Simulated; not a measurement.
Stretching the P1–H2 bond in PH3 (SMILES P) (multiplicity 1 held, fragments rigid). Energies count from the point at 1.419 Å.
Geometry at that point (charge 0, multiplicity 1):
```xyz
4

P     -0.00103     0.00010     0.12823
H     -0.48091     1.08788    -0.64594
H      1.19075    -0.12374    -0.63151
H     -0.69435    -0.96568    -0.64601
```

Restricted levels (R-, RO-) in cc, def2 and unpolarised 6-31G sets keep to the state of the molecule at rest. Unrestricted levels (U-) break spin symmetry where that is lower. Active spaces are followed from a long bond inwards. Levels need not reach the same state.

Frozen-core correlation.

Run with an electronic-structure code (Gaussian orbitals). Values without a source in brackets are computed.

Energies in eV.

| R (Å) | U-SCS-MP2/cc-pV(D+d)Z | R-CCSD/cc-pV(D+d)Z | CASSCF(2,2)/cc-pV(D+d)Z | FIC-MRCISD on CASSCF(2,2)/cc-pV(D+d)Z | FIC-MRCISD+Q on CASSCF(2,2)/cc-pV(D+d)Z |
|---|---|---|---|---|---|
| 1.135 | 1.45 | 1.46 | 1.55 | 1.47 | 1.47 |
| 1.277 | 0.29 | 0.29 | 0.34 | 0.30 | 0.30 |
| 1.419 | 0.00 | 0.00 | 0.00 | 0.00 | 0.00 |
| 1.561 | 0.17 | 0.16 | 0.11 | 0.15 | 0.16 |
| 1.703 | 0.58 | 0.54 | 0.44 | 0.52 | 0.53 |
| 1.915 | 1.34 | 1.26 | 1.07 | 1.21 | 1.22 |
| 2.128 | 2.48 | 1.96 | 1.69 | 1.87 | 1.89 |
| 2.483 | 3.22 | 2.87 | 2.47 | 2.71 | 2.73 |
| 2.838 | 3.44 | 3.43 | 2.91 | 3.18 | 3.20 |
| 3.263 | 3.52 | 3.76 | 3.15 | 3.42 | 3.44 |
| 3.831 | 3.54 | 3.93 | 3.24 | 3.52 | 3.54 |
| 4.540 | 3.55 | 3.98 | 3.26 | 3.54 | 3.57 |

Doubts at one or more of the structures used: a spin-contaminated determinant (U-SCS-MP2/cc-pV(D+d)Z); a restricted determinant that unrestricted orbitals would lower (R-CCSD/cc-pV(D+d)Z); other coupled-cluster roots lie near (R-CCSD/cc-pV(D+d)Z); T1 above 0.05 (R-CCSD/cc-pV(D+d)Z).

The program is a quantum-chemistry and plane-wave code.
